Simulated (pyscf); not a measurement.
This saddle point was located with ωB97X-D3(BJ)/def2-SVP in PySCF.

```xyz
24

O     -1.0380    -1.1368     2.3074
Si    -0.8666     0.2784     1.5352
O     -1.6769     1.4767     2.3141
O     -1.3374     0.1275    -0.0698
O      0.7380     0.6903     1.3789
Si     1.7736    -0.0229     0.3248
O      3.3190     0.5037     0.4406
O      1.2399     0.1387    -1.2181
O      1.7796    -1.6383     0.8103
H     -0.2612    -1.3777     3.1645
H     -1.5150     2.3752     2.0098
H     -2.1840    -0.3079    -0.2196
H      3.5495     1.2839    -0.0740
H      0.2671     0.1565    -1.2498
H      2.2424    -2.2548     0.2287
C      0.8404    -1.8813     4.0097
Zn     0.4114    -2.7586     2.1034
C      0.2710    -4.4885     1.1811
H      0.5698    -2.6237     4.7775
H      0.7466    -0.8848     4.4757
H      1.9230    -1.9780     3.8037
H     -0.4378    -5.1698     1.6797
H     -0.0780    -4.3604     0.1415
H      1.2422    -5.0120     1.1377
```

Surface: singlet, charge 0. Lowest wavenumbers (cm⁻¹): 1183i, 33, 42, 56, 69.

Question: Name the species on either side of this saddle.

Answer: HO–Si(OH)(OH)–O–Si(OH)(OH)–OH + H₃C–Zn–CH₃ ⇌ H₃C–Zn–O–Si(OH)(OH)–O–Si(OH)(OH)–OH + CH₄, a four-centre exchange read from left to right: H–O, C–Zn broken and O–Zn, C–H formed. At ωB97M-D3(BJ)/def2-TZVP it lies +9.0 kcal/mol from the left side and +33.1 kcal/mol from the right (each side as separated species at their lowest minima found). On the reactant side the descent ends in a bound adduct (not fully relaxed), 9.1 kcal/mol under the separated species and 15.2 kcal/mol under the saddle at ωB97X-D3(BJ)/def2-TZVP. On the product side the descent ends in an adduct with a O–Zn contact (not fully relaxed), 6.1 kcal/mol under the separated species and 41.3 kcal/mol under the saddle at ωB97X-D3(BJ)/def2-TZVP. At ωB97X-D3(BJ)/def2-TZVP the barrier from the zero used here is 6.1 kcal/mol. H₃C–Zn–O–Si(OH)(OH)–O–Si(OH)(OH)–OH is closed into a ring by a dative O–Zn contact. This is the saddle that the search found; another between the same sides may lie lower. Elements up to Kr have no core potential and no relativistic terms here.
